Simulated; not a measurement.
C₆H₄⁻. Total charge -1; doublet. Geometry B3LYP-D4/def2-SVP, that of the neutral singlet; atoms count from 1.

Cartesian coordinates in Å:
```
C -0.2474 -0.2420 1.0760
C -0.5844 -1.1378 0.0741
C 0.4496 0.9717 0.3619
C -0.1635 -0.5893 -1.1613
C 0.2385 0.8596 1.6940
C 0.4553 0.6726 -0.9909
H -0.2999 -1.0812 -2.1306
H 0.3751 1.3513 2.6629
H -1.0851 -2.0975 0.2042
H 0.8618 1.2926 -1.7903
```

The highest occupied level of the charge -1 doublet lies above zero (up to 2.61 eV). By energy differences it is unbound by 0.75 eV (vertical, against the charge 0 singlet, at PBE0-D4/def2-TZVPD) and held by the finite basis. The structure comes from a short search, and lower isomers may exist.

Estimate the Mulliken populations from the PBE0/def2-TZVPD orbitals of the program.


```tsv
atom	charge (e)	spin (α − β)
C1	0.60	0.13
C2	-1.04	-0.03
C3	0.60	0.13
C4	-0.01	0.42
C5	-0.78	0.51
C6	-1.04	-0.03
H7	0.31	-0.07
H8	0.06	-0.05
H9	0.15	0.00
H10	0.15	0.00
```
Mulliken values depend strongly on the basis. With diffuse functions, as here, like atoms can get unlike values, and bond orders can come out too low or too high.

Where does the spin sit?

Summed by element: C 1.13, H -0.13, of 1 unpaired in all. Largest on single atoms: C5 0.51, C4 0.42, C1 0.13.

And the Mayer bond orders between heavy atoms (over 0.3)?

C1–C2 1.32 (1.39 Å); C1–C3 1.04 (1.57 Å); C1–C5 1.15 (1.35 Å); C2–C4 1.15 (1.42 Å); C3–C5 1.15 (1.35 Å); C3–C6 1.32 (1.39 Å); C4–C6 1.15 (1.42 Å).
